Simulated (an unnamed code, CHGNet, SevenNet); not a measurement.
## N (P6₃/mmc, No. 194, 4 atoms in the cell; start mp-672233; another form than the element's usual one; a molecular crystal, with all N₂ molecules along c): properties by level of theory

```json
[
 {"level (code)": "CHGNet 0.3.0", "equilibrium lattice constant a (Å)": "…", "lattice parameter c (Å)": "7.275"},
 {"level (code)": "CHGNet-r²SCAN", "equilibrium lattice constant a (Å)": "…", "lattice parameter c (Å)": "8.474"},
 {"level (code)": "SevenNet-0", "equilibrium lattice constant a (Å)": "3.883", "lattice parameter c (Å)": "…"},
 {"level (code)": "SevenNet-l3i5", "equilibrium lattice constant a (Å)": "4.105", "lattice parameter c (Å)": "6.638"},
 {"level (code)": "PBEsol (unnamed code)", "equilibrium lattice constant a (Å)": "4.851", "lattice parameter c (Å)": "6.709"}
]
```

Problem. Fill in the missing entries.

Solution. 
- CHGNet 0.3.0, equilibrium lattice constant a (Å): 3.924
- CHGNet-r²SCAN, equilibrium lattice constant a (Å): 3.580
- SevenNet-0, lattice parameter c (Å): 6.877

Caveats: the cell has another shape than the first-principles one, perhaps another minimum in the same group (CHGNet 0.3.0, CHGNet-r²SCAN, SevenNet-0, SevenNet-l3i5); the relaxation could not lower the start's symmetry, so the cell can be a saddle point above a distorted one (CHGNet 0.3.0, CHGNet-r²SCAN, SevenNet-0, SevenNet-l3i5, PBEsol). The unnamed code's density-functional and Hartree–Fock values are scalar-relativistic unless marked +SOC, with PAW data made under PBE.

Dispersion holds N₂ molecules together in the solid, and PBEsol was run without a dispersion correction, so its spacing between molecules is unreliable. The learned potentials were trained mostly on other kinds of solids and are no safer here.

The computed numbers hold no vibrational or temperature effects.

A start named mp-… is a Materials Project structure, which need not be a measured phase.

The unnamed code is a quantum-chemistry and plane-wave program.
